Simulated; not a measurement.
# AsH₂⁺, singlet: stretch scan

Starting geometry (PBE0/def2-TZVP stationary point for this spin, not checked as a minimum):

```xyz
3

As    0.0000   -0.0281    0.0000
H     0.0000    1.0446   -1.0909
H     0.0000    1.0446    1.0909
```

From there H3 moves along the line of the two atoms named below, all else staying in place; atoms are numbered as listed. Energies are in kcal/mol, counted from the starting geometry at the same level.

Basis cc-pVDZ. Only valence electrons are correlated (noble-gas cores and the filled d shells of p-block atoms frozen). Prefix R: restricted or restricted open-shell reference. No spin–orbit coupling is included, and no scalar relativity.

Full CI is exact within this basis and frozen core; it isn't the basis-set limit.

```
distance As1-H3 (Å)  full CI  unpaired electrons (full CI)  error RMP2  error RCCSD  error RCCSD(T)  error BCCD(T)  error RCCSDT  error RCCSDT(Q)
              1.234     30.7                          0.06        -0.8         -0.2             0.0            0.0           0.0              0.0
              1.371      7.2                          0.06        -0.5         -0.1             0.0            0.0           0.0              0.0
              1.530      0.0                          0.06         0.0          0.0             0.0            0.0           0.0              0.0
              1.714      5.2                          0.08         1.0          0.2             0.0            0.0           0.0              0.0
              1.876     15.0                          0.10         2.2          0.4             0.1            0.1           0.0              0.0
              2.162     34.2                          0.20         5.6          1.0             0.2            0.2           0.0              0.0
              2.405     48.1                          0.39         9.6          1.6             0.3            0.3           0.1              0.0
              2.881     64.8                          1.07        19.0         3.3*            0.0*           0.1*          0.1*             0.0*
              3.319     71.0                          1.64        26.2         4.7*           -1.2*          -0.7*          0.1*            -0.1*
              4.041     73.7                          1.99        29.1         5.9*           -4.9*          -2.7*          0.1*            -0.2*
              5.294     74.2                          2.04        14.0         6.5*          -10.9*          -4.5*          0.0*            -0.3*
```

An asterisk marks runs whose energy the program itself flagged as in doubt.

Unpaired electrons are Σ n²(2−n)² over natural occupations. Errors are those of relative energies. In total energy the starting point itself misses full CI by: RMP2 18.6, RCCSD 1.7, RCCSD(T) 0.4, BCCD(T) 0.4, RCCSDT 0.1, RCCSDT(Q) 0.0 kcal/mol.

Spread of the error over the points with a reference, to 5.294 Å (largest less smallest): RCCSDT 0.1, RCCSDT(Q) 0.3, BCCD(T) 4.8, RCCSD 6.7, RCCSD(T) 11.2, RMP2 29.8 kcal/mol.

Going outwards, the relative energy of RMP2 first misses by more than 1.0 kcal/mol at 1.876 Å.

BCCD(T) turns over: its perturbative term grows as the gap closes, and it ends 4.5 kcal/mol too low at 5.294 Å. RCCSD(T) turns over: its perturbative term grows as the gap closes, and it ends 10.9 kcal/mol too low at 5.294 Å.

Time and hardware: 241 timed runs behind this (inputs of 3 atoms) took 0.45 to 50 s of wall time each (median 1.6 s), on one thread of Arm Neoverse V1. Of these: BCCD(T)/cc-pVDZ (11 runs), 0.48 to 4.8 s each; PBE0/cc-pVDZ (22 runs), 0.63 to 8 s each; PBE/cc-pVDZ (10 runs), 0.93 to 11 s each; CCSD(T)/cc-pVDZ (22 runs), 0.45 to 11 s each; CCSDT(Q)/cc-pVDZ (22 runs), 1 to 14 s each; CCSDTQ/cc-pVDZ (11 runs), 4.5 to 19 s each. Launch command: `dft run in.yaml --threads 1 --pin off --events-out ev --progress --plain --max-ram 2393MiB`. The times give a sense of scale, and aren't a controlled comparison. The hosts were shared, and the program was a development build.
